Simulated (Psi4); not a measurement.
**SiPH5 (SMILES [SiH3]P): CCSD(T)/6-31G(d) (Cholesky decomposition, spherical functions, cholesky tolerance 0.001, sweep point 6)**

What is the vertical ionisation energy of SiPH5 at CCSD(T)/6-31G* (Cholesky decomposition, spherical functions, cholesky tolerance 0.001, sweep point 6)? Input form: a Python script.

The results are computed with Psi4 1.11.

2 further runs of the same task are left out: 2 set aside as unsound or not needed.

### 1 Starting point

SiPH5: 7 atoms, total charge 0, spin state singlet. As SMILES, `[SiH3]P`. The shape is that of a GFN2-xTB optimisation.

Bond lengths: Si1–P2 2.234 Å, Si1–H3 1.462 Å, Si1–H4 1.462 Å, Si1–H5 1.465 Å, P2–H6 1.383 Å, P2–H7 1.383 Å. Angles: Si1–P2–H6 95.7°, Si1–P2–H7 95.8°, P2–Si1–H3 106.9°, P2–Si1–H4 106.8°, P2–Si1–H5 113.1°, H6–P2–H7 92.2°, H3–Si1–H4 111.1°, H3–Si1–H5 109.5°, H4–Si1–H5 109.5°.

### 2 The energy at CCSD(T)/6-31G(d) (Cholesky decomposition, spherical functions, cholesky tolerance 0.001, sweep point 6)

Contents of calc.py:

```python
import psi4

psi4.set_memory('1600 MB')
psi4.set_num_threads(1)
psi4.core.set_output_file('output.dat', False)

geom = psi4.geometry("""
Si    -1.21099319    -0.68323048    -0.74818037
P      2.00558523    -0.01723430     1.90423922
H     -3.44969504    -1.13939147     0.80566584
H     -0.56487693    -2.91836075    -2.23862626
H     -1.68282001     1.45302931    -2.44466310
H      1.25606316     2.38150845     2.62127690
H      3.64671789     0.92367923     0.10026887
units bohr
symmetry c1
""")

psi4.set_options(dict(puream=True, scf_type='cd', num_frozen_docc=10, cholesky_tolerance=0.001))

e_tot, wfn = psi4.energy("ccsd(t)/6-31G*", return_wfn=True)
print(f'ccsd(t)/6-31G* energy: {e_tot:.10f} Eh')
```

Started as:

```bash
$ python calc.py
```

output.dat:

```text
[...]
  Running in c1 symmetry.
[...]
  Nuclear repulsion =   91.502975548906178
[...]
  Multiplicity = 1
[...]
  Nalpha       = 17
  Nbeta        = 17
[...]
    Number of basis functions: 46
[...]
   @RHF iter   1:  -632.49327358866014   -4.62362e-01   3.75932e-03 ADIIS/DIIS
[...]
   @RHF iter  10:  -632.53246704668629   -3.75167e-12   6.68998e-09 DIIS
[...]
    Orbital Energies [Eh]
    ---------------------
    Doubly Occupied:
       1A    -79.908902     2A    -68.761533     3A     -7.471686
       4A     -6.128538     5A     -5.365102     6A     -5.364477
       7A     -5.363233     8A     -4.233512     9A     -4.233297
      10A     -4.233117    11A     -0.868210    12A     -0.710070
      13A     -0.541268    14A     -0.506022    15A     -0.488092
      16A     -0.449851    17A     -0.366226
[...]
  @RHF Final Energy:  -632.53246704668629
   => Energetics <=
    Nuclear Repulsion Energy =             91.5029755489061785
    One-Electron Energy =               -1058.0846139019490693
    Two-Electron Energy =                 334.0491713063565271
    Total Energy =                       -632.5324670466864063
[...]
 Multipole Moments:
 ------------------------------------------------------------------------------------
     Multipole            Electronic (a.u.)      Nuclear  (a.u.)        Total (a.u.)
 ------------------------------------------------------------------------------------
 L = 1.  Multiply by 2.5417464519 to convert [e a0] to [Debye]
 Dipole X            :          2.0661337           -2.2444638           -0.1783301
 Dipole Y            :         -0.6900266            0.9415574            0.2515308
 Dipole Z            :          2.3500752           -2.6650463           -0.3149711
 Magnitude           :                                                    0.4407677
[...]
      * MP2 total energy                      = -632.710060449842786
[...]
      * CCSD total energy                     = -632.751391224442841
[...]
      * CCSD(T) total energy                  = -632.757027924782733
```

The script printed:

```text
ccsd(t)/6-31G* energy: -632.7570279248 Eh
```

Run time: 4.5 s. Hardware: 1 thread of Intel Xeon Platinum 8488C (Sapphire Rapids), shared host; peak memory 0.22 GiB.

### 3 The doublet cation

Contents of calc.py:

```python
import psi4

psi4.set_memory('1600 MB')
psi4.set_num_threads(1)
psi4.set_output_file('h5psi.out', False)

geom = psi4.geometry("""
1 2
Si    -1.21099319    -0.68323048    -0.74818037
P      2.00558523    -0.01723430     1.90423922
H     -3.44969504    -1.13939147     0.80566584
H     -0.56487693    -2.91836075    -2.23862626
H     -1.68282001     1.45302931    -2.44466310
H      1.25606316     2.38150845     2.62127690
H      3.64671789     0.92367923     0.10026887
units au
symmetry c1
""")

psi4.set_options({
    'basis': '6-31G*',
    'reference': 'uhf',
    'puream': True,
    'scf_type': 'cd',
    'num_frozen_docc': 10,
    'cholesky_tolerance': 0.001,
    'maxiter': 150,
})

E, wfn = psi4.energy("ccsd(t)", return_wfn=True)
print(f'ccsd(t) energy: {E:.10f} Eh')
```

Started as:

```bash
$ python calc.py
```

h5psi.out:

```text
[...]
  Running in c1 symmetry.
[...]
  Nuclear repulsion =   91.502975548906178
[...]
  Multiplicity = 2
[...]
  Nalpha       = 17
  Nbeta        = 16
[...]
    Number of basis functions: 46
[...]
   @UHF iter   1:  -632.14522772130761   -1.14316e-01   4.68411e-03 ADIIS/DIIS
[...]
   @UHF iter  15:  -632.20965675119783   -3.18323e-12   8.28998e-09 DIIS
[...]
   @S^2 Observed:                7.585611260E-01
[...]
    Orbital Energies [Eh]
    ---------------------
    Alpha Occupied:
       1A    -80.229516     2A    -68.979157     3A     -7.792955
       4A     -6.346856     5A     -5.695607     6A     -5.683315
       7A     -5.682082     8A     -4.453756     9A     -4.450365
      10A     -4.450127    11A     -1.168233    12A     -0.929628
      13A     -0.804546    14A     -0.758351    15A     -0.694986
      16A     -0.683701    17A     -0.682881
    Alpha Virtual:
      18A     -0.086457    19A     -0.082878    20A     -0.037757
      21A     -0.010554    22A     -0.003829    23A      0.086044
      24A      0.139513    25A      0.192235    26A      0.193757
[...]
  @UHF Final Energy:  -632.20965675119783
   => Energetics <=
    Nuclear Repulsion Energy =             91.5029755489061785
    One-Electron Energy =               -1049.3562090392215396
    Two-Electron Energy =                 325.6435767391176341
    Total Energy =                       -632.2096567511977128
  UHF NO Occupations:
  HONO-2 :   15  A 1.9992929
  HONO-1 :   16  A 1.9971405
[...]
 Multipole Moments:
 ------------------------------------------------------------------------------------
     Multipole            Electronic (a.u.)      Nuclear  (a.u.)        Total (a.u.)
 ------------------------------------------------------------------------------------
 L = 1.  Multiply by 2.5417464519 to convert [e a0] to [Debye]
 Dipole X            :          2.9598978           -2.2444638            0.7154340
 Dipole Y            :         -0.5982454            0.9415574            0.3433120
 Dipole Z            :          3.1418932           -2.6650463            0.4768469
 Magnitude           :                                                    0.9257926
[...]
      * MP2 total energy                      = -632.367274271800966
[...]
      * CCSD total energy                     = -632.409513887756589
[...]
      * CCSD(T) total energy                     = -632.414613730525616
```

The script printed:

```text
ccsd(t) energy: -632.4146137305 Eh
```

It took 6.3 s on 1 thread of Intel Xeon Platinum 8488C (Sapphire Rapids), shared host; peak memory 0.22 GiB.

### 4 Results

At CCSD(T)/6-31G* (Cholesky decomposition, spherical functions, cholesky tolerance 0.001, sweep point 6), 10 core orbitals frozen:

```
                                                                  quantity          value
                                               singlet SiPH5: total energy  -632.75703 Eh
                        singlet SiPH5: HOMO energy (Hartree–Fock orbitals)       -9.97 eV
                        singlet SiPH5: LUMO energy (Hartree–Fock orbitals)        3.73 eV
                      singlet SiPH5: HOMO–LUMO gap (Hartree–Fock orbitals)       13.69 eV
               singlet SiPH5: correlation energy (10 core orbitals frozen)     -226.2 mEh
                                             singlet SiPH5: (T) correction      -5.64 mEh
                                              singlet SiPH5: T1 diagnostic          0.013
                                              doublet cation: total energy  -632.41461 Eh
doublet cation: HOMO energy (Hartree–Fock orbitals) (highest over α and β)      -18.30 eV
 doublet cation: LUMO energy (Hartree–Fock orbitals) (lowest over α and β)       -7.70 eV
              doublet cation: correlation energy (10 core orbitals frozen)     -206.2 mEh
                                            doublet cation: (T) correction      -5.10 mEh
                         doublet cation: ⟨S²⟩ of the reference determinant          0.759
                                             doublet cation: T1 diagnostic          0.024
                        vertical ionisation energy (to the doublet cation)       9.318 eV
```

In words: The vertical ionisation energy comes to 9.32 eV (899 kJ/mol). The triples (singlet SiPH5) make up 2.5 % of the correlation energy. The triples (doublet cation) make up 2.5 % of the correlation energy.
